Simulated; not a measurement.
Two members of one family (Series SiH3X), computed with an electronic-structure code in the gas phase. Binding counts from free atoms in the multiplicity of their measured ground term, without zero-point energy. The structures are stationary points that may keep the symmetry of their start.

First: Si(CN)H3 (singlet, charge 0, PBE0-D4/def2-TZVP geometry).

```xyz
6

Si   -0.5289    0.0047    0.2520
C     1.1397   -0.0077   -0.5447
N     2.1798   -0.0208   -1.0378
H    -0.7794   -1.3535    0.7795
H    -1.5154    0.3701   -0.7873
H    -0.4958    1.0072    1.3383
```

| level | HOMO (eV) | LUMO (eV) | gap (eV) | binding per atom (eV) |
| --- | --- | --- | --- | --- |
| PBE-D4/def2-SVP | -8.38 | -1.36 | 7.02 | 3.91 |
| B97M-V/def2-TZVP | -8.84 | -1.44 | 7.40 | 3.83 |
| PBE0-D4/def2-SVP | -9.80 | -0.40 | 9.40 | 3.80 |
| PBE0-D4/def2-TZVP | -9.86 | -0.62 | 9.24 | 3.81 |
| LC-ωPBE/def2-TZVP | -12.74 | 1.71 | 14.45 | 3.80 |

Second: Si(CCH)H3 (singlet, charge 0, PBE0-D4/def2-TZVP geometry).

| atom | x (Å) | y (Å) | z (Å) |
| --- | --- | --- | --- |
| Si1 | 0.186 | -0.819 | -0.660 |
| C2 | -0.127 | 0.583 | 0.463 |
| C3 | -0.340 | 1.505 | 1.211 |
| H4 | -0.526 | 2.321 | 1.871 |
| H5 | -0.125 | -2.087 | 0.044 |
| H6 | 1.611 | -0.812 | -1.070 |
| H7 | -0.678 | -0.690 | -1.859 |

What does the change do? Estimate second minus first.


```csv
level,Δ HOMO (eV),Δ LUMO (eV),Δ gap (eV),Δ binding per atom (eV)
PBE-D4/def2-SVP,1.39,0.52,-0.88,-0.01
B97M-V/def2-TZVP,1.45,0.58,-0.88,0.02
PBE0-D4/def2-SVP,1.54,0.50,-1.04,0.04
PBE0-D4/def2-TZVP,1.54,0.52,-1.02,0.03
LC-ωPBE/def2-TZVP,1.61,0.48,-1.13,0.01
```

Time and hardware: 16 timed runs behind this (inputs of 6 to 7 atoms) took 0.2 to 11 s of wall time each (median 0.93 s), on 4 threads of Intel Xeon 6975P-C or Intel Xeon at 2.7 GHz. Of these: PBE0-D4/def2-SVP single point (2 runs), 0.2 to 0.46 s each; PBE0-D4/def2-TZVP single point (6 runs), 0.5 to 11 s each. The times give a sense of scale, and aren't a controlled comparison. The hosts were shared, so the times are rough. The program was a development build.
